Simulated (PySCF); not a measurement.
Compound: ethoxyacetaldehyde, C₄H₈O₂.
Structure used (PBE0-D3(BJ)/def2-SVP), in Å, numbered top down from 1:
```xyz
14
C4H8O2 angstrom
C      1.8917   -0.8080    0.7412
C      0.4922   -0.2494    0.6935
O      0.3608    0.5531   -0.4543
C     -0.9093    1.0919   -0.6136
C     -1.9142    0.0867   -1.1384
O     -3.1039    0.2285   -1.0810
H      2.0912   -1.4268   -0.1459
H      2.6289    0.0080    0.7617
H      2.0307   -1.4281    1.6387
H     -0.2525   -1.0724    0.6820
H      0.2784    0.3538    1.5997
H     -0.8412    1.8952   -1.3691
H     -1.3104    1.5526    0.3115
H     -1.4387   -0.8048   -1.6318
```

All values: PBE0/def2-SVPD (PySCF, non-relativistic), on one gas-phase PBE0-D3(BJ)/def2-SVP geometry that isn't relaxed in the solvent. The solvent is an IEF-PCM continuum (cavity from Bondi-type radii × 1.2). The model holds no explicit solvent molecules, cavitation or dispersion.

Gas phase at PBE0/def2-SVPD: HOMO -7.38 eV, LUMO -1.10 eV, dipole 2.37 D.

Problem. What does the continuum do to the energy, the frontier levels and the dipole at PBE0/def2-SVPD in chloroform and dimethylsulfoxide?

Solution. 
| solvent | ε | E(solvent) − E(gas) (kcal/mol) | polarisation term (kcal/mol) | distortion of the solute (kcal/mol) | HOMO (eV) | LUMO (eV) | dipole (D) |
| --- | --- | --- | --- | --- | --- | --- | --- |
| chloroform | 4.711 | -4.39 | -4.91 | 0.52 | -7.35 | -1.06 | 2.72 |
| dimethylsulfoxide | 46.83 | -6.12 | -7.15 | 1.03 | -7.34 | -1.05 | 2.83 |

Polarisation term: ½ Σ q·V over the induced surface charges. Distortion: the rise of the solute's own energy as its density leaves the gas-phase optimum. From chloroform to dimethylsulfoxide the lowering changes by a factor 1.39, Onsager's factor (ε − 1)/(2ε + 1) by 1.36 and ε itself by 9.9.

Problem. Which radius a makes the point-dipole formula ΔE = −[(ε − 1)/(2ε + 1)]·μ²/a³ give the value in dimethylsulfoxide, with the gas-phase dipole?

Solution. μ = 0.932 au and |ΔE| = 0.00975 Eh give a = 1.86 Å; the farthest nucleus lies 3.29 Å from the centroid of the nuclei, so such a sphere wouldn't even hold the nuclei. The formula assumes a rigid point dipole at the centre of a sphere.

Problem. Give the dipole vector in the frame of the coordinates (D, pointing from negative to positive charge), gas and dimethylsulfoxide.

Solution. Gas (2.12, -0.27, 1.03), solvent (2.48, -0.38, 1.31). Its length changes by +19 % and its direction by 2°.

Problem. How does the static polarisability (PBE0/def2-SVPD, frozen core, with the continuum's full static response) change?

Solution. 
```
           medium  isotropic (au)  principal values (au)  ⟨r²⟩ of the electrons (bohr²)
              gas            58.5       50.7, 54.1, 70.7                          799.0
       chloroform            70.1       61.8, 66.4, 82.0                          799.7
dimethylsulfoxide            75.7       67.6, 73.0, 86.6                          800.0
```

The isotropic value in dimethylsulfoxide is 1.29 times the gas-phase one; no cavity-field correction is applied. ⟨r²⟩ is taken about the centre of nuclear charge.

Run times: 3 timed runs behind this (TDDFT PBE0/def2-SVPD; inputs of 14 atoms) took 18 to 26 s of wall time each, on one thread of Intel Xeon at 2.6 GHz. The hosts were shared with other jobs, which can slow a run.
